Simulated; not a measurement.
Reading a saddle point

A first-order saddle point of CH$_{3}$NOS, closed shell, PBE0-D4/def2-TZVP, with one imaginary mode of 1921i cm⁻¹:

```
7
angstrom
H 1.0448 -0.5284 -1.0320
O 0.8387 -1.0475 0.1466
C 0.0275 -0.0612 0.0469
S -1.0898 0.4132 1.2924
N 0.1974 0.4910 -1.1190
H -0.7127 -0.5570 2.1388
H -0.3058 1.2898 -1.4737
```

Computed with an electronic-structure code (basis: def2-TZVPP and def2-QZVPP); correlated methods freeze the cores. Extrapolation: Hartree–Fock as exp(−7.88 √X), correlation as X^−2.97.

**Question.** Which contacts change along the imaginary mode, and what lies on either side? (Judge from chemistry; the calculation decides.)

**Answer.** The calculation gives: The step is CH₃NOS ([NH][C]([OH])[SH]) → CH₃NOS ([NH2][C]([O])[SH]). Shortening one way: H1–N5; lengthening the same way: H1–O2.
| pair | one side (Å) | saddle (Å) | other side (Å) |
| --- | --- | --- | --- |
| H1–N5 | 2.26 | 1.33 | 1.00 |
| H1–O2 | 0.97 | 1.30 | 2.51 |

**Question.** Which side is lower, and how far does the saddle lie above each? (An estimate is asked for; the value comes from the calculation.)

**Answer.** By the calculation: The side with H1–N5 short is lower by 58.8 kJ/mol; the saddle lies 201.0 kJ/mol above it and 142.2 kJ/mol above the other (CCSD(T) at an estimated basis limit (MP2 extrapolated from triple and quadruple zeta, plus CCSD(T) − MP2 in triple zeta); electronic energies).

The T1 diagnostic stays at or below 0.018.

Labels in which every atom is bracketed show which atoms are joined, not bond orders.

For scale, one of the runs: CCSD(T)/def2-TZVPP, 177 basis functions, launched by `dft run in.yaml --threads 2 --pin off --events-out ev --progress --plain --max-ram 4352MiB`. Time: 41 s of wall clock on 2 CPU threads of an Arm Neoverse V1; the host was shared. Peak host memory: 1.7 GiB.
